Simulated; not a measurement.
**Relaxing CdRu**

Level of theory: DFT PBE, scalar-relativistic, plane waves, PAW. Cutoff 420 eV, Γ-centred k mesh, Gaussian smearing, no spin polarisation in the final step.

CdRu was placed on the sites of a reported LiPd cell (P-6m2, No. 187), with Cd in place of Li, Ru in place of Pd, at a guessed volume.

```
CELL_PARAMETERS angstrom
3.09298 0.00000 0.00000
-1.54649 2.67860 0.00000
0.00000 0.00000 4.63779
ATOMIC_POSITIONS crystal
Cd 0.66667 0.33333 0.00000
Ru 0.00000 0.00000 0.50000
```

Steps on the 6×6×4 mesh (2 atoms). 6 of 6 steps are shown, and the free energy counts from the last. Trial steps that were taken back and renewals of the plane-wave basis can be among the rows.

```tsv
step	ΔF (meV/atom)	V (Å³/atom)	P (GPa)
1	188.0	19.21	-14.07
2	36.3	17.10	-3.25
3	15.0	15.96	7.08
4	-0.4	16.69	-0.62
5	-1.1	16.62	-0.05
6	0.0	16.62	-0.05
```

A final relaxation ran on a 24×24×12 mesh. The relaxed crystal, P-6m2 (No. 187):

```
Cd Ru
1.0
     2.85835    0.00000    0.00000
    -1.42917    2.47540    0.00000
     0.00000    0.00000    4.70255
Cd Ru
1 1
Cartesian
  1.4292 0.8251 0.0000
  0.0000 0.0000 2.3513
```

* Volume per atom: 16.64 Å³
* Density: 10.65 g/cm³
* Energy over the elements: 0.46 eV/atom
* Gap on the 24×24×12 mesh: 0 eV (a metal)

Formation energies are uncorrected and refer to the elements' standard structures at the same level.

The final run used a 24×24×12 mesh on its 2-atom cell and 0.10 eV smearing. The k mesh leaves about 4 meV/atom of noise in metals.

A structure relaxed within its symmetry needn't be a true minimum.

Cost: 3 runs of about 2.1 core-minutes in all, on Arm Neoverse V2 (shared hosts).